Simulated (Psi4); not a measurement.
**C3O2 (carbon suboxide): PBE0/6-311+G(d,p)**

What is the vertical singlet–triplet gap of C3O2 (carbon suboxide) at PBE0/6-311+G**? 

The calculation is run with Psi4 1.11.

2 further runs of the same task are left out: 1 that didn't finish, 1 set aside as unsound or not needed.

## 1. The molecule

The species is C3O2 (5 atoms), meant as a singlet with charge 0. SMILES: `O=C=C=C=O`. Geometry: relaxed at PBE0-D4/def2-TZVP.

Bond lengths: O1–C2 1.155 Å, C2–C3 1.272 Å, C3–C4 1.272 Å, C4–O5 1.155 Å. Angles: O1–C2–C3 180.0°, C2–C3–C4 179.9°, C3–C4–O5 180.0°.

## 2. Energy and gradient at PBE0/6-311+G(d,p)

File c3o2.xyz:

```xyz
5
C3O2
O      0.309400    -2.066800     1.252900
C      0.166300    -1.090000     0.652600
C      0.008600    -0.014800    -0.008100
C     -0.146600     1.060500    -0.669200
O     -0.287900     2.037500    -1.269700
```

File c3o2.py:

```python
import psi4

psi4.set_memory('1600 MB')
psi4.set_num_threads(1)
psi4.set_output_file('psi4.out', False)

with open('c3o2.xyz') as f:
    atoms = ''.join(f.readlines()[2:])
molecule = psi4.geometry('0 1\n' + atoms + 'symmetry c1\nno_reorient\nno_com')

options = {'reference': 'rks', 'puream': True, 'e_convergence': 1e-09, 'd_convergence': 1e-08, 'scf_type': 'pk', 'dft_radial_points': 99, 'dft_spherical_points': 590}
psi4.set_options(options)

energy_value = psi4.gradient("pbe0/6-311+G**")
print('gradient / Eh bohr^-1')
print(energy_value.np.round(6))
```

The run is started by

```sh
$ python c3o2.py
```

psi4.out:

```text
[...]
  Running in c1 symmetry.
[...]
  Nuclear repulsion =  123.055122810583683
[...]
  Multiplicity = 1
[...]
  Nalpha       = 17
  Nbeta        = 17
[...]
    Number of basis functions: 110
[...]
   @RKS iter   1:  -264.30611521566880   -4.82373e-01   6.33277e-03 ADIIS/DIIS
[...]
   @RKS iter  11:  -264.50448414303554    2.21689e-12   6.69961e-09 DIIS
[...]
    Orbital Energies [Eh]
    ---------------------
    Doubly Occupied:
       1A    -19.294085     2A    -19.294070     3A    -10.381994
       4A    -10.381987     5A    -10.260912     6A     -1.180588
       7A     -1.179841     8A     -0.858004     9A     -0.731299
      10A     -0.561301    11A     -0.553667    12A     -0.512929
      13A     -0.512929    14A     -0.486789    15A     -0.486789
      16A     -0.311091    17A     -0.311091
[...]
  @RKS Final Energy:  -264.50448414303554
   => Energetics <=
    Nuclear Repulsion Energy =            123.0551228105836827
    One-Electron Energy =                -602.5888112283845430
    Two-Electron Energy =                 240.1336203116585182
    DFT Exchange-Correlation Energy =     -25.1044160368931664
    Empirical Dispersion Energy =           0.0000000000000000
    VV10 Nonlocal Energy =                  0.0000000000000000
    Total Energy =                       -264.5044841430355405
[...]
 Multipole Moments:
 ------------------------------------------------------------------------------------
     Multipole            Electronic (a.u.)      Nuclear  (a.u.)        Total (a.u.)
 ------------------------------------------------------------------------------------
 L = 1.  Multiply by 2.5417464519 to convert [e a0] to [Debye]
 Dipole X            :         -0.6456892            0.6459084            0.0002191
 Dipole Y            :          0.9450006           -0.9452410           -0.0002404
 Dipole Z            :          0.5340784           -0.5340366            0.0000418
 Magnitude           :                                                    0.0003280
[...]
  -Total Gradient:
     Atom            X                  Y                   Z
    ------   -----------------  -----------------  -----------------
       1       -0.000385037913     0.002656825367    -0.001630906055
       2        0.000327009152    -0.002216797412     0.001358399278
       3       -0.000021824453     0.000013078309     0.000002553511
       4       -0.000286816503     0.002113180324    -0.001316400036
       5        0.000366633889    -0.002566289711     0.001586356983
[...]
```

The script printed:

```text
gradient / Eh bohr^-1
[[-3.850e-04  2.657e-03 -1.631e-03]
 [ 3.270e-04 -2.217e-03  1.358e-03]
 [-2.200e-05  1.300e-05  3.000e-06]
 [-2.870e-04  2.113e-03 -1.316e-03]
 [ 3.670e-04 -2.566e-03  1.586e-03]]
```

Run time: 28 s. Hardware: 1 thread of AMD EPYC 7R43 (Zen 3), shared host; peak memory 0.52 GiB.

## 3. The triplet: a single-point energy at UPBE0/6-311+G(d,p)

File calc.inp:

```
memory 1600 MB

molecule {
  0 3
  O      0.309400    -2.066800     1.252900
  C      0.166300    -1.090000     0.652600
  C      0.008600    -0.014800    -0.008100
  C     -0.146600     1.060500    -0.669200
  O     -0.287900     2.037500    -1.269700
  symmetry c1
  no_reorient
  no_com
}

set {
  basis                6-311+G**
  reference            uks
  puream               true
  e_convergence        1e-09
  d_convergence        1e-08
  scf_type             pk
  dft_radial_points    99
  dft_spherical_points 590
  maxiter              100
}

result, w = energy('pbe0', return_wfn=True)
oeprop(w, 'QUADRUPOLE', 'LOWDIN_CHARGES', 'WIBERG_LOWDIN_INDICES', title='PBE0')
print_variables()
```

The run is started by

```sh
$ psi4 -i calc.inp -o calc.out -n 1
```

calc.out:

```text
[...]
  Running in c1 symmetry.
[...]
  Nuclear repulsion =  123.055122810583683
[...]
  Multiplicity = 3
[...]
  Nalpha       = 18
  Nbeta        = 16
[...]
    Number of basis functions: 110
[...]
   @UKS iter   1:  -264.20158685043828   -3.77844e-01   5.37057e-03 DIIS/ADIIS
[...]
   @UKS iter  16:  -264.35818391532575   -7.04858e-12   4.60050e-09 DIIS
[...]
   @S^2 Observed:                2.006113848E+00
[...]
    Orbital Energies [Eh]
    ---------------------
    Alpha Occupied:
       1A    -19.293949     2A    -19.293945     3A    -10.343387
       4A    -10.343359     5A    -10.324239     6A     -1.180666
       7A     -1.179796     8A     -0.890366     9A     -0.751661
      10A     -0.562563    11A     -0.554809    12A     -0.541875
      13A     -0.513278    14A     -0.511159    15A     -0.482764
      16A     -0.372182    17A     -0.330818    18A     -0.161665
    Alpha Virtual:
      19A     -0.063841    20A     -0.002098    21A      0.032201
      22A      0.047056    23A      0.050043    24A      0.069756
      25A      0.095401    26A      0.097775    27A      0.103819
[...]
  @UKS Final Energy:  -264.35818391532575
   => Energetics <=
    Nuclear Repulsion Energy =            123.0551228105836827
    One-Electron Energy =                -602.5095274833142867
    Two-Electron Energy =                 240.2308924936539256
    DFT Exchange-Correlation Energy =     -25.1346717362490750
    Empirical Dispersion Energy =           0.0000000000000000
    VV10 Nonlocal Energy =                  0.0000000000000000
    Total Energy =                       -264.3581839153257533
[...]
 Multipole Moments:
 ------------------------------------------------------------------------------------
     Multipole            Electronic (a.u.)      Nuclear  (a.u.)        Total (a.u.)
 ------------------------------------------------------------------------------------
 L = 1.  Multiply by 2.5417464519 to convert [e a0] to [Debye]
 Dipole X            :         -0.6461028            0.6459084           -0.0001945
 Dipole Y            :          0.9452241           -0.9452410           -0.0000170
 Dipole Z            :          0.5343444           -0.5340366            0.0003078
 Magnitude           :                                                    0.0003645
 L = 2.  Multiply by 1.3450342976 to convert [e a0^2] to [Debye ang]
 Quadrupole XX       :        -25.4528972            6.1573922          -19.2955050
 Quadrupole XY       :         42.9822467          -42.2446072            0.7376395
[...]
```

Run time: 38 s. Hardware: 1 thread of AMD EPYC 7R43 (Zen 3), shared host; peak memory 0.52 GiB.

## 4. Outcome

Level: PBE0/6-311+G**.

```
                                        quantity          value
                           singlet: total energy  -264.50448 Eh
                          singlet: dipole moment         0.00 D
                            singlet: HOMO energy       -8.47 eV
                            singlet: LUMO energy       -1.86 eV
                          singlet: HOMO–LUMO gap        6.60 eV
               singlet: largest force on an atom     0.162 eV/Å
                           triplet: total energy  -264.35818 Eh
                          triplet: dipole moment         0.00 D
     triplet: HOMO energy (highest over α and β)       -4.40 eV
                                   triplet: ⟨S²⟩          2.006
vertical energy of the triplet above the singlet       3.981 eV
```

In words: At this shape the triplet lies 3.98 eV (92 kcal/mol) above the singlet.
